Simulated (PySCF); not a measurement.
Molecule: `C=COC`, C₃H₆O.

Cartesian coordinates in Å; atom numbers follow the order of the lines, from 1:
```xyz
10

C     1.3660   -0.3242   -0.3988
C     0.7615    0.7790    0.0578
O    -0.5279    0.9409    0.3904
C    -1.3700   -0.1698    0.2551
H     0.8476   -1.2704   -0.5608
H     2.4322   -0.2849   -0.6231
H     1.3111    1.7133    0.2091
H    -2.3722    0.1454    0.5717
H    -1.4121   -0.5195   -0.7920
H    -1.0361   -1.0096    0.8907
```

Geometry PBE0-D3(BJ)/def2-SVP throughout; GIAO in PySCF 2.14, gas phase, one conformer, non-relativistic; equivalent atoms averaged; basis pcSseg-2.

**Question.** How do the shifts δ (against TMS, H2O at the same level) depend on the functional? (ppm; last column core-seconds on shared hosts with different chips, so compare them loosely)

**Answer.** 
```tsv
functional	kind	C2	C1	C4	O3	H7	H5	H6	H8/H9/H10	core-s
HF	Hartree–Fock	163.6	89.0	51.1	71.0	6.74	4.17	4.09	3.33	8.4
LDA	LDA	168.2	89.1	56.3	137.1	6.98	4.10	4.14	3.59	21
PBE	GGA	162.6	85.3	56.2	132.7	6.90	4.03	4.03	3.55	28
BLYP	GGA	163.3	84.5	56.7	133.9	6.88	3.98	3.96	3.60	28
BP86	GGA	162.3	85.2	56.3	129.6	6.88	4.02	4.01	3.55	36
OPBE	GGA	156.2	83.6	55.2	126.9	6.85	4.06	4.06	3.49	41
KT2	GGA	155.2	79.5	54.6	123.1	6.84	3.97	3.90	3.52	31
KT3	GGA	152.9	79.1	54.7	123.3	6.79	3.95	3.89	3.50	29
B97-D	GGA	158.1	82.6	55.9	125.3	6.83	3.99	3.96	3.56	28
B3LYP	global hybrid	165.1	87.3	55.7	119.2	6.85	4.05	4.03	3.52	40
PBE0	global hybrid	164.6	88.3	55.0	114.8	6.86	4.11	4.11	3.46	19
mPW1PW91	global hybrid	164.7	88.6	55.2	113.9	6.83	4.10	4.10	3.46	19
WP04	global hybrid	163.2	89.8	57.0	112.0	6.50	3.94	3.96	3.37	18
B97-2	global hybrid	161.2	86.3	54.9	113.1	6.81	4.07	4.06	3.46	19
BHandHLYP	global hybrid	166.1	89.6	54.0	99.5	6.81	4.12	4.10	3.44	18
CAM-B3LYP	range-separated hybrid	168.5	90.0	55.5	110.3	6.89	4.12	4.11	3.53	24
wB97X-D	range-separated hybrid	166.2	89.6	55.4	107.1	6.84	4.13	4.13	3.46	23
LC-wPBE	range-separated hybrid	170.8	93.6	55.8	100.2	6.87	4.21	4.22	3.47	31
```

**Question.** Which nucleus moves most, in ppm?

**Answer.** O3 (ether oxygen): from 71.0 ppm with HF to 137.1 ppm with LDA. The smallest spread is 0.26 ppm, at H8/H9/H10. Proton shifts span only some 12 ppm, so a few tenths of a ppm matter as much there as several ppm in carbon.

Hardware used for the timed runs behind this: one thread of Arm Neoverse V1 (where recorded). Some machines were shared with other jobs.
